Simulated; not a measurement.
in.yaml

```yaml
crystal:
  periodic: [false, false, false]
  atoms:
    - {symbol: Ge, position_ang: [0.000000, 0.000000, 0.000000]}
    - {symbol: N, position_ang: [0.000000, 0.000000, 1.821500]}
basis:
  gaussian: {orbitals: def2-SVPD}
magnetization: {spin_polarized: true, initial_magnetization: 3}
correlation: {method: ccsd_t, electrons: outside_noble_gas}
scf: {lower_state_search: off}
```

```sh
$ dft run in.yaml --threads 1 --pin off --events-out ev --progress --plain --max-ram 2393MiB
```

Q: Roughly how long does this take on 1 thread of Intel Xeon 6975P-C, shared host, and how much host memory?

A: 1.5 s wall and 0.14 GiB.

```
these checks for a lower state are left out or cut short: stability, starts, cluster_reference, orbital_swaps, neighbouring_geometries, increment
563 factors; integrals over basis functions are off by at most 8.3e-4 eV
mean field evaluation 1: about -57941.2924 eV, gradient 1.1e1 eV
mean field evaluation 2: about -57941.2955 eV, gradient 1.1e1 eV
mean field evaluation 4: about -57942.2945 eV, gradient 2.1e0 eV
mean field evaluation 8: about -57942.4204 eV, gradient 1.8e-1 eV
mean field evaluation 16: about -57942.4223 eV, gradient 8.5e-3 eV
mean field evaluation 32: about -57943.5402 eV, gradient 6.5e-2 eV
mean field -57943.54051553 eV, -2129.3858384032 hartree, gradient 2.4e-6 eV, S^2 3.791305; 0 other end points of the search recorded, 0 dependent functions left out
15 core orbitals not correlated: weight in the atoms' cores, before any rotation towards them, 0.998 or more for the frozen orbitals, at most 0.004 for the correlated occupied ones
reference -57943.54051553 eV, -2129.3858384032 hartree; 6, 3 occupied and 37, 40 virtual orbitals, 563 factors
second order -4.12592026 eV of doubles, -0.00000000 eV of singles
cycle   1  -4.70179672 eV  change   -5.8e-1 eV  update   7.1e-2
cycle   2  -4.95702717 eV  change   -2.6e-1 eV  update   3.1e-2
cycle   3  -4.99901071 eV  change   -4.2e-2 eV  update   1.3e-2
cycle   4  -4.99882888 eV  change    1.8e-4 eV  update   5.2e-3
cycle   5  -5.00031031 eV  change   -1.5e-3 eV  update   2.1e-3
cycle   6  -5.00132065 eV  change   -1.0e-3 eV  update   1.1e-3
cycle   7  -5.00131895 eV  change    1.7e-6 eV  update   4.9e-4
cycle   8  -5.00144961 eV  change   -1.3e-4 eV  update   2.1e-4
cycle   9  -5.00149709 eV  change   -4.7e-5 eV  update   1.0e-4
cycle  10  -5.00148161 eV  change    1.5e-5 eV  update   4.1e-5
cycle  11  -5.00148441 eV  change   -2.8e-6 eV  update   1.5e-5
cycle  12  -5.00148192 eV  change    2.5e-6 eV  update   5.9e-6
perturbative correction -0.14156166 eV, -0.0052022950 hartree
Total energy: -57948.68355910 eV, -2129.5748417686 hartree
Checks for a lower state left out: stability, starts, cluster_reference, orbital_swaps, neighbouring_geometries, increment
```
